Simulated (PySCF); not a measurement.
# SiH4S (Si(SH)H3): levels of theory compared

We compute a comparison of 6 runs (PBE/STO-6G, SVWN5/STO-6G, r2SCAN/STO-6G, CCSDTQ/STO-6G, CCSD(T)/STO-6G, FCI/STO-6G) of SiH4S (Si(SH)H3). Input form: a Python script.

Program for the calculation: PySCF 2.14.0.

2 further runs of the same task are left out: 2 set aside as unsound or not needed.

### Step 1. The system as given

SiH4S: 6 atoms, total charge 0, spin state singlet. SMILES: `[H][Si]([H])([H])S`. The Si1–H4 distance was set to 3.193 Å, away from the relaxed value. At this shape a bond of the SMILES string is far longer than usual.

Bond lengths: Si1–S2 2.147 Å, S2–H3 1.325 Å, Si1–H5 1.457 Å, Si1–H6 1.458 Å. Angles: Si1–S2–H3 97.0°, S2–Si1–H5 107.7°, S2–Si1–H6 107.7°, H5–Si1–H6 111.3°.

### Step 2. A single-point energy at PBE/STO-6G (run 1)

input.py

```python
from pyscf import gto, dft

mol = gto.Mole()
mol.atom = '''
Si    -1.484541    -0.007160    -0.106138
S     -1.432031     0.027200     2.039912
H     -2.742561     0.067290     2.233682
H      1.606010    -0.020690    -0.909950
H     -2.188981     1.187980    -0.551718
H     -2.186651    -1.217720    -0.513578
'''
mol.max_memory = 1860
mol.basis = 'sto-6g'
mol.charge = 0
mol.verbose = 4
mol.build()

ks = dft.RKS(mol)
ks.xc = 'pbe'
ks.conv_tol = 1e-10
ks.grids.level = 5
ks.kernel()
if not ks.converged:
    ks = ks.newton().run(ks.mo_coeff, ks.mo_occ)

energy = ks.e_tot
print(f'total energy: {energy:.8f} hartree')
```

Run with:

```console
$ OMP_NUM_THREADS=1 python input.py
```

Output:

```text
PySCF version 2.14.0

[... 95 lines left out ...]
converged SCF energy = -687.056945760978
total energy: -687.05694576 hartree
```

Wall time 5.7 s (1 thread of Arm Neoverse V2, shared host); peak memory 0.21 GiB.

### Step 3. A single-point energy at SVWN5/STO-6G (run 2)

geometry.xyz

```xyz
6

Si    -1.484541    -0.007160    -0.106138
S     -1.432031     0.027200     2.039912
H     -2.742561     0.067290     2.233682
H      1.606010    -0.020690    -0.909950
H     -2.188981     1.187980    -0.551718
H     -2.186651    -1.217720    -0.513578
```

calc.py

```python
from pyscf import gto, dft

mol = gto.M(
    atom='geometry.xyz',
    verbose=3,
    basis='sto-6g',
    max_memory=1860,
    spin=0,
)

mf = dft.RKS(mol)
mf.xc = 'svwn'
mf.conv_tol = 1e-10
mf.grids.level = 5
mf.kernel()
if not mf.converged:
    mf = mf.newton().run(mf.mo_coeff, mf.mo_occ)

e_tot = mf.e_tot
print(f'total energy: {e_tot:.8f} hartree')
```

Run with:

```console
$ OMP_NUM_THREADS=1 python calc.py
```

Output:

```text
converged SCF energy = -684.732262010643
total energy: -684.73226201 hartree
```

Wall time 3.9 s (1 thread of Arm Neoverse V2, shared host); peak memory 0.14 GiB.

Run 3 isn't shown in full; the table further down has it.

### Step 4. The energy at CCSDTQ/STO-6G (run 4)

input.xyz

```xyz
6

Si    -1.484541    -0.007160    -0.106138
S     -1.432031     0.027200     2.039912
H     -2.742561     0.067290     2.233682
H      1.606010    -0.020690    -0.909950
H     -2.188981     1.187980    -0.551718
H     -2.186651    -1.217720    -0.513578
```

calc.py

```python
from pyscf import gto, scf, cc

molecule = gto.M(
    atom='input.xyz',
    verbose=3,
    max_memory=1860,
    basis='sto-6g',
)

mf = scf.RHF(molecule)
mf.conv_tol = 1e-10
mf.kernel()
if not mf.converged:
    mf = mf.newton().run(mf.mo_coeff, mf.mo_occ)

mycc = cc.CCSDTQ(mf, frozen=10)
mycc.kernel()
etot = mycc.e_tot
print('E(%s) = %.9f' % ('CCSDTQ', etot))
```

Run with:

```console
$ OMP_NUM_THREADS=1 python calc.py
```

Output:

```text
converged SCF energy = -686.071410256959
_make_eris_incore_RCCSDTQ
RCCSDTQ converged
E(RCCSDTQ) = -686.315127951812   E_corr = -0.2437176948528413
E_corr(same-spin) = -0.00193483861126962
E_corr(oppo-spin) = -0.241782856241572
E(CCSDTQ) = -686.315127952
```

It took 12 s on 1 thread of Arm Neoverse V2, shared host; peak memory 0.13 GiB.

Run 5 isn't shown in full; the table further down has it.

### Step 5. A single-point energy at FCI/STO-6G (run 6)

job.py

```python
from pyscf import gto, scf, mcscf
from pyscf import fci

mol = gto.M(
    atom=[
    ('Si', (-1.484541, -0.007160, -0.106138)),
    ('S', (-1.432031, 0.027200, 2.039912)),
    ('H', (-2.742561, 0.067290, 2.233682)),
    ('H', (1.606010, -0.020690, -0.909950)),
    ('H', (-2.188981, 1.187980, -0.551718)),
    ('H', (-2.186651, -1.217720, -0.513578)),
],
    basis='sto-6g',
    verbose=3,
    charge=0,
    max_memory=1860,
)

mf = scf.RHF(mol)
mf.conv_tol = 1e-10
mf.kernel()
if not mf.converged:
    mf = mf.newton().run(mf.mo_coeff, mf.mo_occ)

cas = mcscf.CASCI(mf, mf.mo_coeff.shape[-1] - 10, (mol.nelec[0] - 10, mol.nelec[1] - 10))  # full CI above the frozen core
cas.fcisolver = fci.direct_spin0.FCI(mol)  # even spin states alone
cas.kernel()
print('<S^2> = %.4f' % cas.fcisolver.spin_square(cas.ci, cas.ncas, cas.nelecas)[0])
e_final = cas.e_tot
print(f'total energy: {e_final:.8f} hartree')
```

Run with:

```console
$ OMP_NUM_THREADS=1 python job.py
```

Output:

```text
converged SCF energy = -686.071410256959
CASCI E = -686.315122144306  E(CI) = -32.1504945003524  S^2 = 0.0000000
<S^2> = 0.0000
total energy: -686.31512214 hartree
```

Wall time 8.4 s (1 thread of Arm Neoverse V2, shared host); peak memory 0.25 GiB.

### Step 6. The series

```
run           level  integration grid  frozen core orbitals  energy (Eh)  dipole moment (D) of the reference  HOMO energy (eV)  LUMO energy (eV)  wall time
  1      PBE/STO-6G                 5                     –  -687.056946                                1.84             -2.19             -1.60      5.7 s
  2    SVWN5/STO-6G                 5                     –  -684.732262                                1.80             -2.01             -1.39      3.9 s
  3   r2SCAN/STO-6G                 5                     –  -687.365887                                1.97             -2.53             -1.69      7.5 s
  4   CCSDTQ/STO-6G                 –                    10  -686.315128                                2.35             -4.63              1.97       12 s
  5  CCSD(T)/STO-6G                 –                    10  -686.315804                                2.35             -4.63              1.97      0.8 s
  6      FCI/STO-6G                 –                    10  -686.315122                                2.35             -4.63              1.97      8.4 s
```

### Step 7. Summary of results

| quantity | value |
| --- | --- |
| run 6: total energy | -686.31512 Eh |
| run 6: dipole moment (Hartree–Fock density) | 2.35 D |
| run 6: HOMO energy (Hartree–Fock orbitals) | -4.63 eV |
| run 6: LUMO energy (Hartree–Fock orbitals) | 1.97 eV |
| run 6: HOMO–LUMO gap (Hartree–Fock orbitals) | 6.60 eV |
| run 6: correlation energy (10 core orbitals frozen) | -243.7 mEh |

Against full CI in this basis: CCSDTQ -0.0 mEh; CCSD(T) -0.7 mEh. Over runs 1, 2, 3 the dipole moment (its size) runs from 1.80 D (SVWN5/STO-6G) to 1.97 D (r2SCAN/STO-6G). Over runs 1, 2, 3 the HOMO–LUMO gap runs from 0.59 eV (PBE/STO-6G) to 0.84 eV (r2SCAN/STO-6G). Totals of different functionals can't be ranked against each other. In run 5 the T1 diagnostic is large, so a single reference may not serve. In runs 1, 2, 3, 4, 5, 6 the basis is minimal, so the values are rough. In runs 1, 2, 3, 5 a closed-shell determinant meets a far-stretched bond, which it describes badly. All runs together took 38 s, the longest 12 s.
